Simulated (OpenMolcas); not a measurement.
# A workflow on C4H4O2 (2(5H)-Furanone)

We compute a single-point energy (HF/ANO-XS-VDZ), then a single-point energy (CASSCF(4,4)/ANO-XS-VDZ), then a single-point energy (CASPT2(4,4)/ANO-XS-VDZ) of C4H4O2 (2(5H)-Furanone). 

The results are computed with OpenMolcas 26.06.

## Step 1: Starting point

C4H4O2: 10 atoms, total charge 0, spin state singlet. As SMILES, `O=C1C=CCO1`. The coordinates come from a GFN2-xTB relaxation.

Bond lengths: O1–C2 1.197 Å, C2–C3 1.482 Å, C3–C4 1.328 Å, C4–C5 1.494 Å, C2–O6 1.358 Å, C5–O6 1.411 Å, C3–H7 1.072 Å, C4–H8 1.074 Å, C5–H9 1.096 Å, C5–H10 1.096 Å. Some angles: O1–C2–C3 129.2°, O1–C2–O6 123.2°, C3–C2–O6 107.6°, C2–C3–C4 108.1°, C3–C4–C5 108.9°, C4–C5–O6 105.1°, C2–O6–C5 110.3°, C2–C3–H7 122.3°, C4–C3–H7 129.5°, C3–C4–H8 129.1°.

## Step 2: The energy at HF/ANO-XS-VDZ (DKH2) (run 1)

geom.xyz

```xyz
10

O     -2.240050    -1.171080     0.430040
C     -1.210290    -0.595090     0.231410
C      0.146340    -1.150060     0.010320
C      0.984040    -0.135380    -0.168910
C      0.219820     1.144630    -0.074260
O     -1.114050     0.758020     0.172630
H      0.341590    -2.203940     0.008790
H      2.041490    -0.154740    -0.354080
H      0.569690     1.781260     0.746620
H      0.261420     1.726380    -1.002560
```

step1.input

```
&GATEWAY
 Coord
 geom.xyz
 Basis
 ANO-XS-VDZ
 Group
 NoSym

&SEWARD
 Relativistic
 R02E00

&SCF
 PrOrbitals
 0
```

The run is started by

```bash
$ export MOLCAS_MEM=1860
$ pymolcas step1.input > step1.log
```

Log, cut to the lines that bear on the results:

```text
--- Start Module: gateway ---
[...]
--- Stop Module: gateway /rc=_RC_ALL_IS_WELL_ ---
--- Start Module: seward ---
[...]
      Basis functions           62
--- Stop Module: seward /rc=_RC_ALL_IS_WELL_ ---
[...]
--- Start Module: scf ---
[...]
       Convergence after  12 Iterations
[...]
::    Total SCF energy                               -303.5293180771
[...]
      Total spin, S                                     0.0000000000
[...]
      Total electronic charge=   44.000000
      Total            charge=   -0.000000
[...]
      Dipole Moment (debye):
      Origin of the operator (angstrom)=   -0.5800   -0.1700    0.1073
                   X=  5.8352E+00               Y=  1.2023E+00               Z= -1.0632E+00           Total=  6.0519E+00
      Quadrupole Moment (debye*angstrom):
[...]
--- Stop Module: scf /rc=_RC_ALL_IS_WELL_ ---
[...]
```

Wall time 2.6 s (1 thread of Arm Neoverse V2, shared host); peak memory 0.4 GiB.

## Step 3: The energy at CASSCF(4,4)/ANO-XS-VDZ (DKH2) (run 2)

geom.xyz is that of step 2.

step2.input

```
&gateway
 coord
 geom.xyz
 basis
 ANO-XS-VDZ
 group
 NoSym

&seward
 relativistic
 R02E00

&rasscf
 fileorb
 $CurrDir/step1.ScfOrb
 spin
 1
 nactel
 4 0 0
 inactive
 20
 ras2
 4
 orblisting
 Nothing
 orbappear
 Compact
```

The run is started by

```bash
$ export MOLCAS_MEM=1860
$ pymolcas step2.input > step2.log
```

Log, cut to the lines that bear on the results:

```text
--- Start Module: gateway ---
[...]
--- Stop Module: gateway /rc=_RC_ALL_IS_WELL_ ---
--- Start Module: seward ---
[...]
      Basis functions           62
--- Stop Module: seward /rc=_RC_ALL_IS_WELL_ ---
[...]
--- Start Module: rasscf ---
[...]
      Number of active orbitals                  4
[...]
      Spin quantum number                      0.0
[...]
      Active orbitals                            4
[...]
      Number of CSFs                            20
[...]
      Number of root(s) required                 1
[...]
 ###    WARNING: Large orbital rotation.                                     ###
 ###############################################################################
      Molecular orbital  24 of symmetry 1 MO space 2  weight is    0.019796
[...]
      Convergence after 46 iterations
[...]
      printout of CI-coefficients larger than  0.05 for root  1
      energy=    -303.589230
      conf/sym  1111     Coeff  Weight
             1  2200  -0.96018 0.92195
             6  2020   0.16351 0.02673
             8  2002   0.06514 0.00424
            10  udud  -0.15549 0.02418
            12  0220   0.07815 0.00611
            13  02ud   0.05920 0.00350
[...]
      Natural orbitals and occupation numbers for root  1
      sym 1:   1.936587   1.904507   0.100570   0.058337
      ************************************************************************************************************************
      *                                                    Final results                                                     *
[...]
::    RASSCF root number  1 Total energy:   -303.58922993
[...]
      Total electronic charge=   44.000000
      Total            charge=   -0.000000
[...]
      Dipole Moment (debye):
      Origin of the operator (angstrom)=   -0.5800   -0.1700    0.1073
                   X=  5.0622E+00               Y=  6.4262E-01               Z= -9.0989E-01           Total=  5.1833E+00
      Quadrupole Moment (debye*angstrom):
[...]
--- Stop Module: rasscf /rc=_RC_ALL_IS_WELL_ ---
[...]
```

It took 5.7 s on 1 thread of Arm Neoverse V2, shared host; peak memory 0.4 GiB.

## Step 4: The energy at CASPT2(4,4)/ANO-XS-VDZ (DKH2, ipea shift 0.25 Eh, pt2 variant SS) (run 3)

geom.xyz is that of step 3.

step3.input

```
* C4H4O2 CASPT2

&GATEWAY
 Coord
 geom.xyz
 Basis
 ANO-XS-VDZ
 Group
 NoSym

&SEWARD
 Relativistic
 R02E00

&RASSCF
 FileOrb
 $CurrDir/step2.RasOrb
 Spin
 1
 Nactel
 4 0 0
 Inactive
 20
 Ras2
 4
 OrbListing
 Nothing
 OrbAppear
 Compact

&CASPT2
 Imaginary
 0.2
```

The run is started by

```bash
$ export MOLCAS_MEM=1860
$ pymolcas step3.input > step3.log
```

Log, cut to the lines that bear on the results:

```text
--- Start Module: gateway ---
[...]
--- Stop Module: gateway /rc=_RC_ALL_IS_WELL_ ---
[...]
      Basis functions           62
[...]
--- Start Module: rasscf ---
[...]
      Number of active orbitals                  4
[...]
      Spin quantum number                      0.0
[...]
      Active orbitals                            4
[...]
      Number of CSFs                            20
[...]
      Number of root(s) required                 1
[...]
      Convergence after  4 iterations
[...]
      printout of CI-coefficients larger than  0.05 for root  1
      energy=    -303.589230
      conf/sym  1111     Coeff  Weight
             1  2200  -0.96018 0.92195
             6  2020   0.16350 0.02673
             8  2002   0.06514 0.00424
            10  udud  -0.15550 0.02418
            12  0220   0.07815 0.00611
            13  02ud   0.05919 0.00350
[...]
      Natural orbitals and occupation numbers for root  1
      sym 1:   1.936585   1.904505   0.100572   0.058339
      ************************************************************************************************************************
      *                                                    Final results                                                     *
[...]
::    RASSCF root number  1 Total energy:   -303.58922994
[...]
      Total electronic charge=   44.000000
      Total            charge=   -0.000000
[...]
      Dipole Moment (debye):
      Origin of the operator (angstrom)=   -0.5800   -0.1700    0.1073
                   X=  5.0621E+00               Y=  6.4259E-01               Z= -9.0988E-01           Total=  5.1833E+00
      Quadrupole Moment (debye*angstrom):
[...]
--- Stop Module: rasscf /rc=_RC_ALL_IS_WELL_ ---
[...]
--- Start Module: caspt2 ---
[...]
      E2 (Variational):          -0.5075187588
      Total energy:            -304.0967486943
[...]
      Reference weight:           0.84862
[...]
::    CASPT2 Root  1     Total energy:   -304.09674869
[...]
--- Stop Module: caspt2 /rc=_RC_ALL_IS_WELL_ ---
[...]
```

It took 3 s on 1 thread of Arm Neoverse V2, shared host; peak memory 0.4 GiB.

## Step 5: Summary of results

```
                                                     quantity          value
                           run 1, HF/ANO-XS-VDZ: total energy  -303.52932 Eh
                          run 1, HF/ANO-XS-VDZ: dipole moment         6.05 D
                            run 1, HF/ANO-XS-VDZ: HOMO energy      -11.02 eV
                            run 1, HF/ANO-XS-VDZ: LUMO energy        2.32 eV
                          run 1, HF/ANO-XS-VDZ: HOMO–LUMO gap       13.34 eV
                  run 2, CASSCF(4,4)/ANO-XS-VDZ: total energy  -303.58923 Eh
run 2, CASSCF(4,4)/ANO-XS-VDZ: dipole moment (CASSCF density)         5.18 D
                  run 3, CASPT2(4,4)/ANO-XS-VDZ: total energy  -304.09675 Eh
run 3, CASPT2(4,4)/ANO-XS-VDZ: dipole moment (CASSCF density)         5.18 D
```

**Reading.** Mulliken charges (run 2, CASSCF(4,4)/ANO-XS-VDZ) run from -0.57 on O6 to +0.51 on C2. Mulliken charges (run 3, CASPT2(4,4)/ANO-XS-VDZ) of the CASSCF density run from -0.57 on O6 to +0.51 on C2; they depend strongly on the basis.
